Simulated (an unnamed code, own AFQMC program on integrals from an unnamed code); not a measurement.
## Breaking Al2–C1 in CH₄AlFS, singlet

| atom | x (Å) | y (Å) | z (Å) |
| --- | --- | --- | --- |
| C | -0.1457 | 1.3582 | -0.1836 |
| Al | 0.3244 | -0.4962 | 0.1050 |
| F | 1.9003 | -0.9409 | 0.4312 |
| S | -1.1144 | -2.1322 | 0.0294 |
| H | -1.2287 | 1.4959 | -0.3256 |
| H | 0.1704 | 1.9792 | 0.6703 |
| H | 0.3675 | 1.7537 | -1.0755 |
| H | -0.1816 | -3.0748 | 0.2931 |

Products: AlHSF (doublet; F–Al–SH) and CH3 (doublet), each relaxed with PBE0/def2-SVP like the molecule; electronic energies without zero-point terms. Determinants: RHF, UHF and UHF in that order.

Basis def2-TZVP. Noble-gas cores (and the filled d shells of Ga–Kr and In–Xe) are frozen. Integrals, coupled cluster, full CI and functionals: unnamed code; the random walks run on the same integrals in our own AFQMC program. ph-AFQMC/CISD is guided by a CISD state made of CCSD amplitudes; releasing the constraint for a short imaginary time cuts its bias at the price of noise, slowly where states lie close. ± is one standard error of the sampling. The errors of all members are added in quadrature.

No full CI on the walks' own integrals is used here. The released AFQMC energy serves as the reference, which it does only where one determinant dominates, the energy is flat over the last release times and near the phaseless one (40 meV or 2 meV an electron, half that with transition metals). On small molecules, where full CI could be run and the noise was under 10 meV, such values lay within 10 meV of it in 19 cases of 20, a flattering rate, since the rule was set on those same cases; what remains of the bias isn't in the error bar. Each member takes its own surest rung, up to full CI.

The best estimate is CCSD(T) at the basis-set limit (CBS: def2-TZVPP and def2-QZVPP, with their diffuse functions for anions and beside diffuse sets, CCSD(T) itself extrapolated) plus the step from CCSD(T) to AFQMC with the constraint released in def2-TZVP. Rows without CBS are in def2-TZVP; B2PLYP and the wave-function rows carry a basis error of their own. Core correlation and relativity beyond core potentials are missing, and ± holds the sampling alone.

Cautions: CH₄AlFS (singlet): the released value is read at 0.90 1/Eh with a noise of 16 meV, more than in the cases checked (meV from the phaseless value at times in 1/Eh: -2 ± 12 at 0.21, 0 ± 13 at 0.42, -8 ± 15 at 0.63, 12 ± 16 at 0.90); AlHSF (doublet): the released value is read at 1.50 1/Eh with a noise of 11 meV, more than in the cases checked (meV from the phaseless value at times in 1/Eh: -10 ± 7 at 0.24, -7 ± 6 at 0.51, -13 ± 7 at 0.99, -10 ± 11 at 1.50).

Best estimate: 86.8 ± 0.4 kcal/mol.

```
         level  bond energy (kcal/mol)  error against the best estimate (kcal/mol)
            HF                    59.8                                 -26.9 ± 0.4
           MP2                    86.7                                   0.0 ± 0.4
          CCSD                    83.1                                  -3.6 ± 0.4
       CCSD(T)                    84.8                                  -2.0 ± 0.4
 ph-AFQMC/CISD              85.0 ± 0.3                                  -1.8 ± 0.5
released AFQMC              84.5 ± 0.4                                        -2.3
        HF/CBS                    59.6                                 -27.2 ± 0.4
       MP2/CBS                    89.3                                   2.6 ± 0.4
   CCSD(T)/CBS                    87.1                                   0.3 ± 0.4
           PBE                    82.0                                  -4.7 ± 0.4
        r2SCAN                    79.8                                  -6.9 ± 0.4
          PBE0                    82.3                                  -4.5 ± 0.4
         B3LYP                    80.5                                  -6.3 ± 0.4
       wB97M-V                    88.8                                   2.1 ± 0.4
        B2PLYP                    83.1                                  -3.7 ± 0.4
```

Correlation beyond CCSD(T) changes it by less than twice the noise. Going to the basis-set limit adds 2.3 kcal/mol at CCSD(T). The perturbative (T) step is worth +1.6 kcal/mol. The functionals spread over 9.0 kcal/mol; wB97M-V and B2PLYP come nearest and r2SCAN is 6.9 kcal/mol too low.

Best estimates are given only where the step beyond CCSD(T) is under 0.3 eV and no member's determinant is very poor (T1 over 0.05, or 0.07 for open shells, ⟨S²⟩ too high by 0.3, two states mixed), so the hardest cases are missing from such tables.

The functionals ran in a triple-zeta set and keep a basis error of their own, a few kJ/mol for each bond in atomization energies and more for double hybrids, so close places among them and the extrapolated levels can swap.

Each member of a difference takes its own highest rung, so a best estimate needn't equal the limit plus the step of one row. Released energies are given only where the last usable release times agree within the noise; a slower fall can still hide under it.

Time and hardware: on AMD EPYC 7R13 (Zen 3), for example: PBE/def2-TZVP in the unnamed code (2 runs), 1.7 to 4.1 s each on one thread; PBE0/def2-TZVP in the unnamed code (2 runs), 2.5 to 5.5 s each on one thread; CCSD(T)/def2-TZVP in the unnamed code (2 runs), 4.4 to 5.5 s each on one NVIDIA H100 GPU, with one thread; B2PLYP/def2-TZVP in the unnamed code (2 runs), 3.7 to 7.5 s each on one thread; wB97M-V/def2-TZVP in the unnamed code (2 runs), 8.5 to 18 s each on one thread. The times give a sense of scale, and aren't a controlled comparison. The hosts and some GPUs were shared, and the unnamed code was a development build.
